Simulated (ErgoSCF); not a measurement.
**A workflow on NO2F (nitryl fluoride)**

Wanted: the vertical excitations (PBE/6-31G*), then the vertical excitations (PBE/6-31G*), then the vertical excitations (PBE/6-31G*), then the vertical excitations (PBE/6-31G*) of NO2F (nitryl fluoride). The setting varied is the radint. 

Program for the calculation: ErgoSCF 3.8.

3 further runs of the same task are left out: 3 set aside as unsound or not needed.

**1. Starting point**

NO2F: 4 atoms, total charge 0, spin state singlet. SMILES: `O=[N+]([O-])F`. Geometry: relaxed at GFN2-xTB.

Bond lengths: O1–N2 1.145 Å, N2–O3 1.145 Å. Angles: O1–N2–O3 140.2°. A long bond or contact: N2–F4 1.545 Å.

**2. The vertical excitations at PBE/6-31G(d) (spherical functions) (run 4)**

File mol.xyz:

```xyz
4

O      0.188740     0.465950     1.115660
N      0.109710    -0.098240     0.122020
O      0.475520    -1.064170    -0.373030
F     -0.773970     0.696460    -0.864650
```

File run.inp:

```
# FNO2, PBE
set_nthreads(1)
molecule "mol.xyz"
scf.output_mulliken_pop = 1
scf.max_number_of_iterations = 70
basis = "6-31G*"
XC.radint = 1e-07
tmpdir = "."
XC.sparse_mode = 0
scf.convergence_threshold = 1e-06
lr.max_iterations = 40
scf.use_diagonalization = 1
get_excited_state "PBE" 4
```

The basis set 6-31G* is read from a file made from the Basis Set Exchange's data (not shown).

On the command line:

```
$ ergo < run.inp
```

The log of the run:

```text
[...]
INDF Weighted mixed functional:
[...]
INSC Energy   1 =       -156.46041803226
[...]
INDE E_LUMO =         -0.11059904909
[...]
INSC Energy  30 =       -304.60157050046  ( diff     -0.000000000003638 )
[...]
RESC CONVERGED after  30 iterations.
RESC FINAL ENERGY:       -304.60157050046
[...]
INSC SCF: dipole_moment_x [atomic units] =       0.22615172
INSC SCF: dipole_moment_y [atomic units] =      -0.20307539
INSC SCF: dipole_moment_z [atomic units] =       0.25214522
[...]
```

Standard output:

```text
Step  1: ssize:   8 |r|=    0.0390428 shift=  0.187152
Step  2: ssize:  16 |r|=   0.00891663 shift=  0.186540
Step  3: ssize:  24 |r|=   0.00351199 shift=  0.186499
Step  4: ssize:  32 |r|=   0.00369344 shift=  0.226219
Step  5: ssize:  38 |r|=     0.001072 shift=  0.226215
STATE 1 TRANSITION MOMENT:         -5.52495e-05 ENERGY             5.074793 eV
STATE 2 TRANSITION MOMENT:            0.0947999 ENERGY             6.155630 eV
STATE 3 TRANSITION MOMENT:           0.00307868 ENERGY             6.262472 eV
STATE 4 TRANSITION MOMENT:            0.0129363 ENERGY             6.373180 eV
STATE 1 TRANSITION MOMENT:           0.00028551 ENERGY             5.074793 eV
STATE 2 TRANSITION MOMENT:           -0.0850321 ENERGY             6.155630 eV
STATE 3 TRANSITION MOMENT:           0.00544319 ENERGY             6.262472 eV
STATE 4 TRANSITION MOMENT:           -0.0695942 ENERGY             6.373180 eV
STATE 1 TRANSITION MOMENT:          0.000279392 ENERGY             5.074793 eV
STATE 2 TRANSITION MOMENT:             0.105583 ENERGY             6.155630 eV
STATE 3 TRANSITION MOMENT:          -0.00499781 ENERGY             6.262472 eV
STATE 4 TRANSITION MOMENT:            -0.067968 ENERGY             6.373180 eV
Eigenvalue  1:     0.186495194 Tran.Mom.:  0.000403272244
Eigenvalue  2:     0.226215223 Tran.Mom.:     0.165424601
Eigenvalue  3:     0.230141584 Tran.Mom.:   0.00800528838
Eigenvalue  4:     0.234210062 Tran.Mom.:    0.0981343854
```

Wall time 29 s (1 thread of Arm Neoverse N1, shared host); peak memory 0.26 GiB.

The roots found:

```csv
excited state,energy (eV),strength
1,5.075,0.0000
2,6.156,0.0041
3,6.262,0.0000
4,6.373,0.0015
```

**3. The vertical excitations at PBE/6-31G(d) (spherical functions) (run 5)**

mol.xyz is that of step 2.

run.inp, as its differences from that of step 2:

```diff
@@ -6,3 +6,3 @@
 basis = "6-31G*"
-XC.radint = 1e-07
+XC.radint = 1e-09
 tmpdir = "."
```

The basis set 6-31G* is read from a file made from the Basis Set Exchange's data (not shown).

On the command line:

```
$ ergo < run.inp
```

The log of the run:

```text
[...]
INDF Weighted mixed functional:
[...]
INSC Energy   1 =       -156.46039487173
[...]
INDE E_LUMO =         -0.11060651262
[...]
INSC Energy  30 =       -304.60143451797  ( diff     -0.000000000003183 )
[...]
RESC CONVERGED after  30 iterations.
RESC FINAL ENERGY:       -304.60143451797
[...]
INSC SCF: dipole_moment_x [atomic units] =       0.22618804
INSC SCF: dipole_moment_y [atomic units] =      -0.20310920
INSC SCF: dipole_moment_z [atomic units] =       0.25218365
[...]
```

The script printed:

```text
Step  1: ssize:   8 |r|=    0.0390349 shift=  0.187136
Step  2: ssize:  16 |r|=   0.00891528 shift=  0.186524
Step  3: ssize:  24 |r|=   0.00351114 shift=  0.186483
Step  4: ssize:  32 |r|=   0.00368711 shift=  0.226197
Step  5: ssize:  38 |r|=    0.0010684 shift=  0.226194
STATE 1 TRANSITION MOMENT:         -5.55126e-05 ENERGY             5.074361 eV
STATE 2 TRANSITION MOMENT:           -0.0948163 ENERGY             6.155035 eV
STATE 3 TRANSITION MOMENT:          -0.00310162 ENERGY             6.262319 eV
STATE 4 TRANSITION MOMENT:            -0.012931 ENERGY             6.372934 eV
STATE 1 TRANSITION MOMENT:          0.000285867 ENERGY             5.074361 eV
STATE 2 TRANSITION MOMENT:            0.0850491 ENERGY             6.155035 eV
STATE 3 TRANSITION MOMENT:          -0.00543476 ENERGY             6.262319 eV
STATE 4 TRANSITION MOMENT:             0.069584 ENERGY             6.372934 eV
STATE 1 TRANSITION MOMENT:          0.000277865 ENERGY             5.074361 eV
STATE 2 TRANSITION MOMENT:            -0.105601 ENERGY             6.155035 eV
STATE 3 TRANSITION MOMENT:           0.00498484 ENERGY             6.262319 eV
STATE 4 TRANSITION MOMENT:            0.0679667 ENERGY             6.372934 eV
Eigenvalue  1:     0.186479339 Tran.Mom.:  0.000402505268
Eigenvalue  2:     0.226193375 Tran.Mom.:     0.165454036
Eigenvalue  3:     0.230135960 Tran.Mom.:   0.00800033295
Eigenvalue  4:     0.234200994 Tran.Mom.:    0.0981254746
```

Wall time 31 s (1 thread of Arm Neoverse N1, shared host); peak memory 0.26 GiB.

The roots found:

```csv
excited state,energy (eV),strength
1,5.074,0.0000
2,6.155,0.0041
3,6.262,0.0000
4,6.373,0.0015
```

**4. The excited states at PBE/6-31G(d) (spherical functions) (run 6)**

mol.xyz is that of step 3.

run.inp, as its differences from that of step 3:

```diff
@@ -6,3 +6,3 @@
 basis = "6-31G*"
-XC.radint = 1e-09
+XC.radint = 1e-11
 tmpdir = "."
```

The basis set 6-31G* is read from a file made from the Basis Set Exchange's data (not shown).

On the command line:

```
$ ergo < run.inp
```

The log of the run:

```text
[...]
INDF Weighted mixed functional:
[...]
INSC Energy   1 =       -156.46039386441
[...]
INDE E_LUMO =         -0.11060324713
[...]
INSC Energy  29 =       -304.60146429393  ( diff     -0.000000000003411 )
[...]
RESC CONVERGED after  29 iterations.
RESC FINAL ENERGY:       -304.60146429393
[...]
INSC SCF: dipole_moment_x [atomic units] =       0.22617401
INSC SCF: dipole_moment_y [atomic units] =      -0.20309780
INSC SCF: dipole_moment_z [atomic units] =       0.25216697
[...]
```

Standard output:

```text
Step  1: ssize:   8 |r|=    0.0390369 shift=  0.187140
Step  2: ssize:  16 |r|=   0.00891547 shift=  0.186528
Step  3: ssize:  24 |r|=   0.00351131 shift=  0.186487
Step  4: ssize:  32 |r|=   0.00368564 shift=  0.226203
Step  5: ssize:  38 |r|=   0.00106826 shift=  0.226199
STATE 1 TRANSITION MOMENT:         -5.54358e-05 ENERGY             5.074469 eV
STATE 2 TRANSITION MOMENT:           -0.0948051 ENERGY             6.155186 eV
STATE 3 TRANSITION MOMENT:          -0.00309355 ENERGY             6.262340 eV
STATE 4 TRANSITION MOMENT:            0.0129344 ENERGY             6.372966 eV
STATE 1 TRANSITION MOMENT:          0.000285829 ENERGY             5.074469 eV
STATE 2 TRANSITION MOMENT:            0.0850373 ENERGY             6.155186 eV
STATE 3 TRANSITION MOMENT:          -0.00544209 ENERGY             6.262340 eV
STATE 4 TRANSITION MOMENT:           -0.0695912 ENERGY             6.372966 eV
STATE 1 TRANSITION MOMENT:          0.000279291 ENERGY             5.074469 eV
STATE 2 TRANSITION MOMENT:            -0.105589 ENERGY             6.155186 eV
STATE 3 TRANSITION MOMENT:           0.00499326 ENERGY             6.262340 eV
STATE 4 TRANSITION MOMENT:            -0.067968 ENERGY             6.372966 eV
Eigenvalue  1:     0.186483285 Tran.Mom.:  0.000403453916
Eigenvalue  2:     0.226198912 Tran.Mom.:     0.165433817
Eigenvalue  3:     0.230136742 Tran.Mom.:   0.00800743041
Eigenvalue  4:     0.234202167 Tran.Mom.:    0.0981319324
```

Run time: 32 s. Hardware: 1 thread of Arm Neoverse N1, shared host; peak memory 0.26 GiB.

The roots found:

```csv
excited state,energy (eV),strength
1,5.074,0.0000
2,6.155,0.0041
3,6.262,0.0000
4,6.373,0.0015
```

**5. The vertical excitations at PBE/6-31G(d) (spherical functions) (run 7)**

mol.xyz is that of step 4.

run.inp, as its differences from that of step 4:

```diff
@@ -6,3 +6,3 @@
 basis = "6-31G*"
-XC.radint = 1e-11
+XC.radint = 1e-13
 tmpdir = "."
```

The basis set 6-31G* is read from a file made from the Basis Set Exchange's data (not shown).

On the command line:

```
$ ergo < run.inp
```

The log of the run:

```text
[...]
INDF Weighted mixed functional:
[...]
INSC Energy   1 =       -156.46039405015
[...]
INDE E_LUMO =         -0.11060415277
[...]
INSC Energy  29 =       -304.60144507948  ( diff     -0.000000000004093 )
[...]
RESC CONVERGED after  29 iterations.
RESC FINAL ENERGY:       -304.60144507948
[...]
INSC SCF: dipole_moment_x [atomic units] =       0.22617410
INSC SCF: dipole_moment_y [atomic units] =      -0.20309782
INSC SCF: dipole_moment_z [atomic units] =       0.25216719
[...]
```

On the terminal:

```text
Step  1: ssize:   8 |r|=     0.039037 shift=  0.187140
Step  2: ssize:  16 |r|=   0.00891551 shift=  0.186528
Step  3: ssize:  24 |r|=   0.00351133 shift=  0.186487
Step  4: ssize:  32 |r|=   0.00368626 shift=  0.226202
Step  5: ssize:  38 |r|=   0.00106858 shift=  0.226199
STATE 1 TRANSITION MOMENT:         -5.53343e-05 ENERGY             5.074466 eV
STATE 2 TRANSITION MOMENT:            0.0948056 ENERGY             6.155178 eV
STATE 3 TRANSITION MOMENT:           0.00309243 ENERGY             6.262305 eV
STATE 4 TRANSITION MOMENT:           -0.0129333 ENERGY             6.373013 eV
STATE 1 TRANSITION MOMENT:          0.000285726 ENERGY             5.074466 eV
STATE 2 TRANSITION MOMENT:           -0.0850377 ENERGY             6.155178 eV
STATE 3 TRANSITION MOMENT:           0.00544205 ENERGY             6.262305 eV
STATE 4 TRANSITION MOMENT:            0.0695865 ENERGY             6.373013 eV
STATE 1 TRANSITION MOMENT:          0.000279241 ENERGY             5.074466 eV
STATE 2 TRANSITION MOMENT:             0.105589 ENERGY             6.155178 eV
STATE 3 TRANSITION MOMENT:          -0.00499361 ENERGY             6.262305 eV
STATE 4 TRANSITION MOMENT:            0.0679641 ENERGY             6.373013 eV
Eigenvalue  1:     0.186483199 Tran.Mom.:  0.000403331738
Eigenvalue  2:     0.226198631 Tran.Mom.:     0.165434524
Eigenvalue  3:     0.230135458 Tran.Mom.:     0.008007198
Eigenvalue  4:     0.234203914 Tran.Mom.:    0.0981257765
```

It took 34 s on 1 thread of Arm Neoverse N1, shared host; peak memory 0.26 GiB.

The roots found:

```csv
excited state,energy (eV),strength
1,5.074,0.0000
2,6.155,0.0041
3,6.262,0.0000
4,6.373,0.0015
```

**6. All runs side by side**

```csv
run,radint,energy (Eh),dipole moment (D),lowest excitation energy (eV),wall time
4,1e-07,-304.601571,1.00,5.07,29 s
5,1e-09,-304.601435,1.00,5.07,31 s
6,1e-11,-304.601464,1.00,5.07,32 s
7,1e-13,-304.601445,1.00,5.07,34 s
```

Convergence of the dipole moment of singlet NO2F with the radint, against the last point:

```csv
radint,from the last (D),wall time
1e-07,-0.0001,29 s
1e-09,+0.0001,31 s
1e-11,+0.0000,32 s
1e-13,+0.0000,34 s
```

Convergence of the lowest excitation energy of singlet NO2F with the radint, against the last point:

```csv
radint,from the last (eV),wall time
1e-07,+0.0003,29 s
1e-09,-0.0001,31 s
1e-11,+0.0000,32 s
1e-13,+0.0000,34 s
```

**7. What came out**

```
                                   quantity          value
            run 7, PBE/6-31G*: total energy  -304.60145 Eh
           run 7, PBE/6-31G*: dipole moment         1.00 D
run 7, PBE/6-31G*: lowest excitation energy        5.07 eV
```

In words: Over the runs the total energy spans 0.004 eV. All runs together took 2.1 min, the longest 34 s.
